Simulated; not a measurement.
Molecule: BHF, charge 0, multiplicity 2. SMILES: F[BH]
Structure (B3LYP-D3(BJ)/def2-TZVP minimum search):
```xyz
3

B     -0.6180     0.4147     0.0242
F      0.5272    -0.2094    -0.0070
H     -1.6550    -0.1892    -0.0583
```
Charge 0, spin multiplicity 2.

Wanted: enthalpy of formation at 298 K, in kcal/mol. Conventions: 6-31G* and kin with 6d, 5d where marked; spin-orbit terms left out; non-relativistic; open shells spin-unrestricted; dispersion terms only where a functional's name holds one; valence correlation only. CBS marks a two-point X^-3 extrapolation of the correlation energy; Hartree-Fock from the larger set. Ab initio and DFT rows: single points at B3LYP-D3(BJ) geometries, with unscaled harmonic terms from B3LYP/6-31G* at its own minima, enthalpies of formation by atomisation with measured atoms.

```json
[
 {"species": "[BH]F (BHF)", "coefficient": "+1", "E at B3LYP/6-31G*, Eh": "-125.24954", "E at PBE/def2-TZVPD, Eh": "-125.16553", "H(298 K) - E, kcal/mol": "9.44"},
 {"species": "B atom", "coefficient": "-1", "E at B3LYP/6-31G*, Eh": "-24.65435", "E at PBE/def2-TZVPD, Eh": "-24.61015", "H(298 K) - E, kcal/mol": "-"},
 {"species": "F atom", "coefficient": "-1", "E at B3LYP/6-31G*, Eh": "-99.71553", "E at PBE/def2-TZVPD, Eh": "-99.67049", "H(298 K) - E, kcal/mol": "-"},
 {"species": "H atom", "coefficient": "-1", "E at B3LYP/6-31G*, Eh": "-0.50027", "E at PBE/def2-TZVPD, Eh": "-0.49962", "H(298 K) - E, kcal/mol": "-"}
]
```

The atoms take no thermal term, since their enthalpies of formation at 0 K are used: the result is the sum of coefficient times E, plus the molecule's thermal term, plus number times (enthalpy of formation minus H(298) - H(0)) over the atoms. Measured values of the atoms (G2/97 table in ASE), kcal/mol:

```csv
atom,number,enthalpy of formation of the gas at 0 K,H(298) - H(0) of the element's standard state
B,1,136.20,0.29
F,1,18.47,1.05
H,1,51.63,1.01
```

Coupled cluster is a level with limits of its own, used here on species with T1 under 0.025 (0.045 for open shells) and stable references: CCSD(T)/CBS(aug-cc-pVTZ,aug-cc-pVQZ). Value to compare with, CCSD(T)/CBS(aug-cc-pVTZ,aug-cc-pVQZ): -19.6 kcal/mol. 1 Eh = 627.5095 kcal/mol.

Q: Compute it at each level from the table, and compare with CCSD(T)/CBS(aug-cc-pVTZ,aug-cc-pVQZ).

A: 
- B3LYP/6-31G*: the sum of coefficient times E is -0.37939 Eh, or -238.07 kcal/mol; the thermal terms add 9.44; the atoms' measured terms add 203.95. Result: -24.7 kcal/mol. Its difference against CCSD(T)/CBS(aug-cc-pVTZ,aug-cc-pVQZ) is -5.1 kcal/mol.
- PBE/def2-TZVPD: the sum of coefficient times E is -0.38527 Eh, or -241.76 kcal/mol; the thermal terms add 9.44; the atoms' measured terms add 203.95. Result: -28.4 kcal/mol. Its difference against CCSD(T)/CBS(aug-cc-pVTZ,aug-cc-pVQZ) is -8.8 kcal/mol.
